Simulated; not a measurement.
The input, for the program:

```yaml
crystal:
  periodic: [false, false, false]
  atoms:
    - {symbol: B, position_ang: [-2.048908, 0.034738, 0.000000]}
    - {symbol: H, position_ang: [-2.645641, 1.068310, 0.000000]}
    - {symbol: H, position_ang: [-2.645642, -0.998833, 0.000000]}
    - {symbol: H, position_ang: [-0.696908, 0.034738, 0.000000]}
    - {symbol: Si, position_ang: [0.955092, 0.034738, 0.000000]}
    - {symbol: H, position_ang: [1.351526, -1.444775, 0.000000]}
basis:
  gaussian: {orbitals: cc-pVDZ}
magnetization: {spin_polarized: true, initial_magnetization: 1}
hamiltonian: {xc: hf}
output: {orbitals: {seedname: orbitals}}
```

```sh
$ dft run in.yaml --threads 1 --pin off --events-out ev --progress --plain --max-ram 2393MiB
```

The program prints:

```
488 factors; integrals over basis functions are off by at most 1.2e-3 eV
mean field evaluation 1: about -8591.7193 eV, gradient 8.9e0 eV
mean field evaluation 2: about -8591.7415 eV, gradient 8.9e0 eV
mean field evaluation 4: about -8593.0207 eV, gradient 1.5e0 eV
mean field evaluation 8: about -8593.1901 eV, gradient 1.5e-1 eV
mean field evaluation 16: about -8593.1919 eV, gradient 2.8e-5 eV
mean field evaluation 32: about -8588.3177 eV, gradient 1.1e1 eV
mean field evaluation 64: about -8592.0866 eV, gradient 1.2e0 eV
mean field evaluation 96: about -8589.7103 eV, gradient 2.7e0 eV
mean field -8593.19185482 eV, -315.7939759900 hartree, gradient 2.8e-5 eV, S^2 0.779138; 0 other end points of the search recorded, 0 dependent functions left out
reference -8593.19185482 eV, -315.7939759900 hartree; 12, 11 occupied and 40, 41 virtual orbitals, 488 factors
Total energy: -8593.19185482 eV, -315.7939759900 hartree
```

Ran on 1 thread of Intel Xeon 6975P-C, shared host: 0.6 s wall, 0.1 GiB peak host memory.
